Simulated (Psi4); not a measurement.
# C2HClF2 (SMILES FC(F)=CCl): B3LYP/def2-TZVPD (ints tolerance 1e-06, sweep point 3)

Aim: the vertical electron affinity of C2HClF2 at B3LYP/def2-TZVPD (ints tolerance 1e-06, sweep point 3), from 2 runs. 

Program for the calculation: Psi4 1.11.

4 further runs of the same task are left out: 3 that didn't finish, 1 set aside as unsound or not needed.

## 1. The structure to begin with

C2HClF2: 6 atoms, total charge 0, spin state singlet. As SMILES, `FC(F)=CCl`. The shape is that of a PBE0-D4/def2-TZVP optimisation.

Bond lengths: F1–C2 1.312 Å, C2–F3 1.305 Å, C2–C4 1.321 Å, C4–Cl5 1.706 Å, C4–H6 1.079 Å. Angles: F1–C2–F3 111.1°, F1–C2–C4 123.1°, F3–C2–C4 125.8°, C2–C4–Cl5 122.3°, C2–C4–H6 120.1°, Cl5–C4–H6 117.5°.

## 2. The energy at B3LYP/def2-TZVPD (ints tolerance 1e-06, sweep point 3)

The input, calc.in:

```
memory 1600 mb

molecule system {
  F      0.901010    -0.810380     1.342040
  C      0.267650    -0.562200     0.220370
  F      0.192510    -1.632620    -0.522730
  C     -0.218360     0.626770    -0.086550
  Cl    -1.039010     0.926430    -1.552100
  H     -0.103800     1.452000     0.598970
  symmetry c1
}

set {
  basis                def2-TZVPD
  reference            rks
  puream               true
  scf_type             direct
  dft_radial_points    99
  dft_spherical_points 590
  ints_tolerance       1e-06
  maxiter              60
}

e = energy('b3lyp')
```

Launch:

```bash
psi4 -n 1 calc.in calc.out
```

calc.out:

```text
Psi4 1.11 release

   => Loading Basis Set <=

    Name: DEF2-TZVPD
    Role: ORBITAL
    Keyword: BASIS

         ---------------------------------------------------------
                                   SCF
                              RKS Reference
                        1 Threads,   1525 MiB Core
         ---------------------------------------------------------

  ==> Geometry <==

    Molecular point group: c1
    Full point group: C1

    Geometry (in Angstrom), charge = 0, multiplicity = 1:

       Center              X                  Y                   Z               Mass
    ------------   -----------------  -----------------  -----------------  -----------------
         F            1.054837192987    -0.690156626247     1.714590572746    18.998403162730
         C            0.421477192987    -0.441976626247     0.592920572746    12.000000000000
         F            0.346337192987    -1.512396626247    -0.150179427254    18.998403162730
         C           -0.064532807013     0.746993373753     0.286000572746    12.000000000000
         CL          -0.885182807013     1.046653373753    -1.179549427254    34.968852682000
         H            0.050027192987     1.572223373753     0.971520572746     1.007825032230

  Running in c1 symmetry.

  Rotational constants: A =      0.36026  B =      0.07675  C =      0.06327 [cm^-1]
  Rotational constants: A =  10800.17402  B =   2300.96369  C =   1896.84353 [MHz]
  Nuclear repulsion =  213.574873883427927

  Charge       = 0
  Multiplicity = 1
  Electrons    = 48
  Nalpha       = 24
  Nbeta        = 24

  ==> Algorithm <==

  SCF Algorithm Type is DIRECT.
  DIIS enabled.
  MOM disabled.
  Fractional occupation disabled.
  Guess Type is SAD.
  Energy threshold   = 1.00e-06
  Density threshold  = 1.00e-06
  Integral threshold = 1.00e-06

  ==> Primary Basis <==

  Basis Set: DEF2-TZVPD
    Blend: DEF2-TZVPD
    Number of shells: 75
    Number of basis functions: 209
    Number of Cartesian functions: 239
    Spherical Harmonics?: true
    Max angular momentum: 3

  ==> DFT Potential <==

   => LibXC <=

    Version 7.1.2

   => Composite Functional: B3LYP <=

    B3LYP Hyb-GGA Exchange-Correlation Functional

    Deriv               =              1
    GGA                 =           TRUE
    Meta                =          FALSE

    Exchange Hybrid     =           TRUE
    MP2 Hybrid          =          FALSE

   => Exchange Functionals <=

    0.0800   Slater exchange
    0.7200         Becke 88

   => Exact (HF) Exchange <=

    0.2000               HF

   => Correlation Functionals <=

    0.1900   Vosko, Wilk & Nusair (VWN5_RPA)
    0.8100   Lee, Yang & Parr

   => LibXC Density Thresholds  <==

    XC_HYB_GGA_XC_B3LYP:  1.00E-15

   => Molecular Quadrature <=

    Radial Scheme          =       TREUTLER
    Pruning Scheme         =           NONE
    Nuclear Scheme         =       TREUTLER

    Blocking Scheme        =         OCTREE
    BS radius alpha        =              1
    Pruning alpha          =              1
    Radial Points          =             99
    Spherical Points       =            590
    Total Points           =         337901
    Total Blocks           =           2515
    Max Points             =            256
    Max Functions          =            200
    Weights Tolerance      =       1.00E-15

   => Loading Basis Set <=

    Name: (DEF2-TZVPD AUX)
    Role: JKFIT
    Keyword: DF_BASIS_SCF

  Starting with a DF guess...

  ==> Integral Setup <==

  DFHelper Memory: AOs need 0.146 GiB; user supplied 0.146 GiB.
  SCF_SUBTYPE=INCORE selected. In-core MEM_DF algorithm will be used.
  Using in-core AOs.

  ==> MemDFJK: Density-Fitted J/K Matrices <==

    J tasked:                   Yes
    K tasked:                   Yes
    wK tasked:                   No
    Memory [MiB]:               149
    Algorithm:                 Core
    Schwarz Cutoff:           1E-06
    Mask sparsity (%):       7.4952
    Fitting Condition:        1E-10

   => Auxiliary Basis Set <=

  Basis Set: (DEF2-TZVPD AUX)
    Blend: DEF2-UNIVERSAL-JKFIT
    Number of shells: 144
    Number of basis functions: 450
    Number of Cartesian functions: 539
    Spherical Harmonics?: true
    Max angular momentum: 4

  Cached 50.0% of DFT collocation blocks in 0.786 [GiB].

  Minimum eigenvalue in the overlap matrix is 7.8616295229E-06.
  Reciprocal condition number of the overlap matrix is 7.4589994639E-07.
    Using symmetric orthogonalization.

  ==> Pre-Iterations <==

  SCF Guess: Superposition of Atomic Densities via on-the-fly atomic UHF (no occupation information).

   -------------------------
    Irrep   Nso     Nmo
   -------------------------
     A        209     209
   -------------------------
    Total     209     209
   -------------------------

  ==> Iterations <==

                           Total Energy        Delta E     RMS |[F,P]|

   @DF-RKS iter SAD:  -736.63969092527111   -7.36640e+02   0.00000e+00
   @DF-RKS iter   1:  -736.61976331221399    1.99276e-02   3.26688e-03 ADIIS/DIIS
   @DF-RKS iter   2:  -736.49186598762128    1.27897e-01   3.71042e-03 ADIIS/DIIS
   @DF-RKS iter   3:  -736.79167430815073   -2.99808e-01   9.78633e-04 ADIIS/DIIS
   @DF-RKS iter   4:  -736.80934238540283   -1.76681e-02   2.43792e-04 ADIIS/DIIS
   @DF-RKS iter   5:  -736.81015559946172   -8.13214e-04   8.81464e-05 DIIS
   @DF-RKS iter   6:  -736.81028934723952   -1.33748e-04   1.12053e-05 DIIS
   @DF-RKS iter   7:  -736.81029153609893   -2.18886e-06   3.39573e-06 DIIS
   @DF-RKS iter   8:  -736.81029172068224   -1.84583e-07   1.17890e-06 DIIS
   @DF-RKS iter   9:  -736.81029174180264   -2.11204e-08   4.18069e-07 DIIS

  DF guess converged.

  ==> DirectJK: Integral-Direct J/K Matrices <==

    J tasked:                  Yes
    K tasked:                  Yes
    wK tasked:                  No
    Integrals threads:           1
    Screening Type:           CSAM
    Screening Cutoff:        1E-06
    Incremental Fock:           No

   @RKS iter  10:  -736.81025743384407   -7.36810e+02   1.04942e-05 DIIS
   @RKS iter  11:  -736.81025782634697   -3.92503e-07   3.48884e-07 DIIS
  Energy and wave function converged.

  ==> Post-Iterations <==

   Electrons on quadrature grid:
      Ntotal   =   48.0000001396 ; deviation = 1.396e-07

    Orbital Energies [Eh]
    ---------------------

    Doubly Occupied:

       1A   -101.549505     2A    -24.746736     3A    -24.745623
       4A    -10.364479     5A    -10.246535     6A     -9.481148
       7A     -7.243193     8A     -7.233971     9A     -7.233658
      10A     -1.321896    11A     -1.260983    12A     -0.902007
      13A     -0.779275    14A     -0.662429    15A     -0.611629
      16A     -0.556420    17A     -0.555037    18A     -0.480370
      19A     -0.477255    20A     -0.464991    21A     -0.445852
      22A     -0.384020    23A     -0.335099    24A     -0.267152

    Virtual:

      25A     -0.008263    26A     -0.004892    27A     -0.001665
      28A      0.025490    29A      0.043339    30A      0.050847
      31A      0.054999    32A      0.070297    33A      0.080000
      34A      0.084982    35A      0.111174    36A      0.114564
      37A      0.124496    38A      0.136929    39A      0.152423
      40A      0.174328    41A      0.177980    42A      0.189957
      43A      0.199654    44A      0.200635    45A      0.228258
      46A      0.228623    47A      0.238555    48A      0.265131
      49A      0.274887    50A      0.285928    51A      0.289110
      52A      0.298167    53A      0.305887    54A      0.322284
      55A      0.326928    56A      0.336781    57A      0.358097
      58A      0.371400    59A      0.385611    60A      0.395929
      61A      0.413116    62A      0.423508    63A      0.438389
      64A      0.447643    65A      0.483751    66A      0.500093
      67A      0.532620    68A      0.556206    69A      0.560082
      70A      0.571617    71A      0.581927    72A      0.585132
      73A      0.586138    74A      0.600547    75A      0.614661
      76A      0.652630    77A      0.656443    78A      0.660680
      79A      0.672739    80A      0.674676    81A      0.688143
      82A      0.710831    83A      0.720302    84A      0.760156
      85A      0.794659    86A      0.809237    87A      0.811662
      88A      0.824568    89A      0.839872    90A      0.845432
      91A      0.897713    92A      0.944000    93A      0.957403
      94A      0.989982    95A      1.009371    96A      1.030728
      97A      1.090331    98A      1.160854    99A      1.193193
     100A      1.218043   101A      1.248940   102A      1.264848
     103A      1.282931   104A      1.355407   105A      1.382171
     106A      1.405658   107A      1.439926   108A      1.521503
     109A      1.622997   110A      1.706853   111A      1.757988
     112A      1.811826   113A      1.834379   114A      1.874337
     115A      1.904886   116A      1.916620   117A      1.917542
     118A      1.952849   119A      1.966128   120A      2.026404
     121A      2.066264   122A      2.070773   123A      2.090958
     124A      2.105388   125A      2.146153   126A      2.175607
     127A      2.199651   128A      2.225045   129A      2.233446
     130A      2.294396   131A      2.374051   132A      2.381744
     133A      2.422102   134A      2.447059   135A      2.456158
     136A      2.510742   137A      2.531810   138A      2.535001
     139A      2.654313   140A      2.673208   141A      2.738462
     142A      2.758138   143A      2.808056   144A      2.882462
     145A      2.936488   146A      2.977536   147A      2.980987
     148A      3.063002   149A      3.096014   150A      3.126164
     151A      3.184864   152A      3.228799   153A      3.242135
     154A      3.272688   155A      3.335504   156A      3.336792
     157A      3.411932   158A      3.413288   159A      3.465369
     160A      3.529718   161A      3.566187   162A      3.611837
     163A      3.777340   164A      3.841147   165A      3.908094
     166A      3.995525   167A      4.028877   168A      4.099681
     169A      4.145536   170A      4.253423   171A      4.316714
     172A      4.416807   173A      4.520452   174A      4.701539
     175A      4.790138   176A      5.456371   177A      5.499140
     178A      6.804964   179A      6.815267   180A      6.821709
     181A      6.825243   182A      6.839343   183A      6.971222
     184A      6.994021   185A      7.052640   186A      7.166839
     187A      7.240566   188A      7.380327   189A      7.412716
     190A      7.546217   191A      7.886617   192A      8.411623
     193A      8.497248   194A      8.511674   195A      8.520197
     196A      8.739638   197A      8.763545   198A      8.927316
     199A      9.040661   200A      9.205373   201A      9.269928
     202A     10.873448   203A     10.991577   204A     11.336333
     205A     22.331675   206A     23.180483   207A     26.290504
     208A     57.342005   209A     57.396148

    Final Occupation by Irrep:
              A
    DOCC [    24 ]
    NA   [    24 ]
    NB   [    24 ]

  @RKS Final Energy:  -736.81025782634697

   => Energetics <=

    Nuclear Repulsion Energy =            213.5748738834279266
    One-Electron Energy =               -1441.2400049295472400
    Two-Electron Energy =                 539.6166670681005826
    DFT Exchange-Correlation Energy =     -48.7617938483282956
    Empirical Dispersion Energy =           0.0000000000000000
    VV10 Nonlocal Energy =                  0.0000000000000000
    Total Energy =                       -736.8102578263469695

Computation Completed

Properties will be evaluated at   0.000000,   0.000000,   0.000000 [a0]

Properties computed using the SCF density matrix

 Multipole Moments:

 ------------------------------------------------------------------------------------
     Multipole            Electronic (a.u.)      Nuclear  (a.u.)        Total (a.u.)
 ------------------------------------------------------------------------------------

 L = 1.  Multiply by 2.5417464519 to convert [e a0] to [Debye]
 Dipole X            :          0.5193123           -0.4645792            0.0547331
 Dipole Y            :         -2.3043436            2.5935583            0.2892147
 Dipole Z            :         -0.2455224            0.5147756            0.2692531
 Magnitude           :                                                    0.3989212

 ------------------------------------------------------------------------------------

	total time  =         78 seconds =       1.30 minutes

    Psi4 run time: 0:01:18.96
```

Wall time 82 s (1 thread of Intel Xeon Platinum 8488C (Sapphire Rapids), shared host); peak memory 1.2 GiB.

(Part 1 of 2 ends here.)
